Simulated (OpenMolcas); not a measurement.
# A workflow on CHF3 (trifluoromethane)

We compute the energy (HF/ANO-RCC-MB), then the excited states (CASSCF(2,2)/ANO-RCC-VTZP), then the excited states (CASPT2(2,2)/ANO-RCC-VTZP) of CHF3 (trifluoromethane). 

Program for the calculation: OpenMolcas 26.06.

## 1. The molecule

The species is CHF3 (5 atoms), meant as a singlet with charge 0. SMILES: `FC(F)F`. Geometry: relaxed at PBE0-D4/def2-TZVP.

Bond lengths: F1–C2 1.331 Å, C2–F3 1.331 Å, C2–F4 1.331 Å, C2–H5 1.093 Å. Angles: F1–C2–F3 108.5°, F1–C2–F4 108.5°, F3–C2–F4 108.5°, F1–C2–H5 110.4°, F3–C2–H5 110.4°, F4–C2–H5 110.4°.

## 2. The energy at HF/ANO-RCC-MB (DKH2) (run 1)

Contents of step1.input:

```
>>> EXPORT MOLCAS_PRINT=2
&GATEWAY
COORD
5
angstrom
F       -0.668650      -0.329700       1.079190
C        0.019500       0.056360       0.006820
F        1.047350      -0.773770      -0.157470
F       -0.772570      -0.035090      -1.059420
H        0.374370       1.082210       0.130870
BASIS=ANO-RCC-MB
GROUP=NoSym
&SEWARD
&SCF
PRORBITALS=0
```

Launch:

```sh
$ export MOLCAS_MEM=1860
$ pymolcas step1.input > step1.log
```

Standard output:

```text
--- Start Module: gateway ---
[...]
--- Stop Module: gateway /rc=_RC_ALL_IS_WELL_ ---
--- Start Module: seward ---
[...]
      Basis functions           21
--- Stop Module: seward /rc=_RC_ALL_IS_WELL_ ---
[...]
--- Start Module: scf ---
[...]
       Convergence after   9 Iterations
[...]
::    Total SCF energy                               -336.8497109863
[...]
      Total spin, S                                     0.0000000000
[...]
      Total electronic charge=   34.000000
      Total            charge=   -0.000000
[...]
      Dipole Moment (debye):
      Origin of the operator (angstrom)=   -0.0982   -0.2838   -0.0343
                   X=  6.6856E-01               Y=  1.9326E+00               Z=  2.3375E-01           Total=  2.0583E+00
      Quadrupole Moment (debye*angstrom):
[...]
--- Stop Module: scf /rc=_RC_ALL_IS_WELL_ ---
[...]
```

Wall time 2 s (1 thread of Arm Neoverse V2, shared host); peak memory 0.38 GiB.

## 3. The excited states at CASSCF(2,2)/ANO-RCC-VTZP (DKH2, RICD fitting, 3 states averaged) (run 2)

Contents of step2.inp:

```
&GATEWAY
Coord
5
angstrom
F       -0.668650      -0.329700       1.079190
C        0.019500       0.056360       0.006820
F        1.047350      -0.773770      -0.157470
F       -0.772570      -0.035090      -1.059420
H        0.374370       1.082210       0.130870
Basis=ANO-RCC-MB
Group=NoSym
&SEWARD
&RASSCF
FileOrb=$CurrDir/step1.ScfOrb
Spin=1
Nactel=2 0 0
Inactive=16
Ras2=2
CIRoot=3 3 1
OrbListing=Nothing
>>> COPY $Project.RunFile RUNFIL1
>>> COPY $Project.RasOrb INPORB
&GATEWAY
Coord
5
angstrom
F       -0.668650      -0.329700       1.079190
C        0.019500       0.056360       0.006820
F        1.047350      -0.773770      -0.157470
F       -0.772570      -0.035090      -1.059420
H        0.374370       1.082210       0.130870
Basis=ANO-RCC-VTZP
Group=NoSym
RICD
&SEWARD
>>> COPY $Project.RunFile RUNFIL2
&EXPBAS
&RASSCF
FileOrb=$Project.ExpOrb
Spin=1
Nactel=2 0 0
Inactive=16
Ras2=2
CIRoot=3 3 1
OrbListing=Nothing
```

Launch:

```sh
$ export MOLCAS_MEM=1860
$ pymolcas step2.inp > step2.log
```

Standard output:

```text
--- Start Module: gateway ---
[...]
--- Stop Module: gateway /rc=_RC_ALL_IS_WELL_ ---
[...]
      Basis functions           21
[...]
      Number of active orbitals                  2
[...]
      Spin quantum number                      0.0
[...]
      Active orbitals                            2
[...]
      Number of CSFs                             3
[...]
      Number of root(s) required                 3
[...]
      Convergence after 29 iterations
[...]
      Natural orbitals and occupation numbers for root  1
      sym 1:   1.999235   0.000765
      Natural orbitals and occupation numbers for root  2
      sym 1:   0.984909   1.015091
      Natural orbitals and occupation numbers for root  3
      sym 1:   0.000761   1.999239
      ************************************************************************************************************************
      *                                                    Final results                                                     *
[...]
::    RASSCF root number  1 Total energy:   -336.83881534
::    RASSCF root number  2 Total energy:   -336.32734553
::    RASSCF root number  3 Total energy:   -335.64529307
[...]
      Basis functions          134
[...]
--- Start Module: expbas ---
[...]
--- Start Module: rasscf ---
[...]
      Convergence after 31 iterations
[...]
      Natural orbitals and occupation numbers for root  1
      sym 1:   1.999365   0.000635
      Natural orbitals and occupation numbers for root  2
      sym 1:   1.110358   0.889642
      Natural orbitals and occupation numbers for root  3
      sym 1:   0.000436   1.999564
[...]
::    RASSCF root number  1 Total energy:   -337.19619882
::    RASSCF root number  2 Total energy:   -336.75506563
::    RASSCF root number  3 Total energy:   -336.16249318
[...]
      Total electronic charge=   34.000000
      Total            charge=   -0.000000
[...]
```

Run time: 29 s. Hardware: 1 thread of Arm Neoverse V2, shared host; peak memory 0.38 GiB.

The roots found:

```
excited state  energy (eV)
            1       12.004
            2       28.129
```

## 4. The excited states at CASPT2(2,2)/ANO-RCC-VTZP (DKH2, RICD fitting, ipea shift 0.25 Eh, pt2 variant MS, 3 states averaged) (run 3)

Contents of step3.input:

```
&GATEWAY
 Coord
 5
 angstrom
 F       -0.668650      -0.329700       1.079190
 C        0.019500       0.056360       0.006820
 F        1.047350      -0.773770      -0.157470
 F       -0.772570      -0.035090      -1.059420
 H        0.374370       1.082210       0.130870
 Basis = ANO-RCC-VTZP
 Group = NoSym
 RICD

&SEWARD

&RASSCF
 FileOrb = $CurrDir/step2.RasOrb
 Spin = 1
 Nactel = 2 0 0
 Inactive = 16
 Ras2 = 2
 CIRoot = 3 3 1
 OrbListing = Nothing

&CASPT2
 Multistate = all
 Imaginary = 0.2

&RASSI
 NrOfJobIphs = 1 all
 IphNames
 JOBMIX
 EJob
```

Launch:

```sh
$ export MOLCAS_MEM=1860
$ pymolcas step3.input > step3.log
```

Standard output:

```text
[...]
      Basis functions          134
[...]
      Number of active orbitals                  2
[...]
      Spin quantum number                      0.0
[...]
      Active orbitals                            2
[...]
      Number of CSFs                             3
[...]
      Number of root(s) required                 3
[...]
      Convergence after  4 iterations
[...]
      printout of CI-coefficients larger than  0.05 for root  1
      energy=    -337.196198
      conf/sym  11     Coeff  Weight
             1  20   0.97715 0.95483
             2  ud  -0.21247 0.04515
[...]
      Natural orbitals and occupation numbers for root  1
      sym 1:   1.999365   0.000635
      Natural orbitals and occupation numbers for root  2
      sym 1:   0.889644   1.110356
      Natural orbitals and occupation numbers for root  3
      sym 1:   0.000436   1.999564
      ************************************************************************************************************************
      *                                                    Final results                                                     *
[...]
::    RASSCF root number  1 Total energy:   -337.19619836
::    RASSCF root number  2 Total energy:   -336.75506553
[...]
::    MS-CASPT2 Root  3     Total energy:   -337.21330739
[...]
::    RASSI State    1     Total energy:    -338.12001548240437
::    RASSI State    2     Total energy:    -337.72332346862868
::    RASSI State    3     Total energy:    -337.21330738533845
[...]
  SPIN-FREE ENERGIES:
  (Shifted by EMIN (a.u.) =       -338.1200154824)
 SF State       Relative EMIN(au)   Rel lowest level(eV)    D:o, cm**(-1)
     1             0.0000000000        0.0000000000              0.0000
     2             0.3966920138       10.7945396075          87063.8335
     3             0.9067080971       24.6727842416         198999.4254
[...]
```

Run time: 22 s. Hardware: 1 thread of Arm Neoverse V2, shared host; peak memory 0.26 GiB.

The roots found:

```
excited state  energy (eV)  strength
            1       10.795    0.0975
            2       24.673    0.0009
```

## 5. Results

| quantity | value |
| --- | --- |
| run 1, HF/ANO-RCC-MB: total energy | -336.84971 Eh |
| run 1, HF/ANO-RCC-MB: dipole moment | 2.06 D |
| run 1, HF/ANO-RCC-MB: HOMO energy | -17.11 eV |
| run 1, HF/ANO-RCC-MB: LUMO energy | 9.59 eV |
| run 1, HF/ANO-RCC-MB: HOMO–LUMO gap | 26.71 eV |
| run 2, CASSCF(2,2)/ANO-RCC-VTZP: energy of the lowest of 3 roots | -337.19620 Eh |
| run 2, CASSCF(2,2)/ANO-RCC-VTZP: dipole moment (CASSCF density) | 1.66 D |
| run 2, CASSCF(2,2)/ANO-RCC-VTZP: lowest excitation energy within this active space | 12.00 eV |
| run 3, CASPT2(2,2)/ANO-RCC-VTZP: energy of the lowest of 3 roots | -338.12002 Eh |
| run 3, CASPT2(2,2)/ANO-RCC-VTZP: dipole moment (CASSCF density) | 1.66 D |
| run 3, CASPT2(2,2)/ANO-RCC-VTZP: lowest excitation energy within this active space | 10.79 eV |

**Reading.** Mulliken charges (run 1, HF/ANO-RCC-MB) run from -0.30 on F1 to +0.64 on C2. The orbitals (run 2, CASSCF(2,2)/ANO-RCC-VTZP) are averaged over several states, so each root lies above its own optimum (it can stand above Hartree-Fock), and forces and dipoles share that bias. The basis has no diffuse functions, so Rydberg states are missing or pushed up, and the true lowest state may lie lower. The brightest of the 2 transitions from the ground state lies at 10.79 eV (115 nm, f = 0.097).
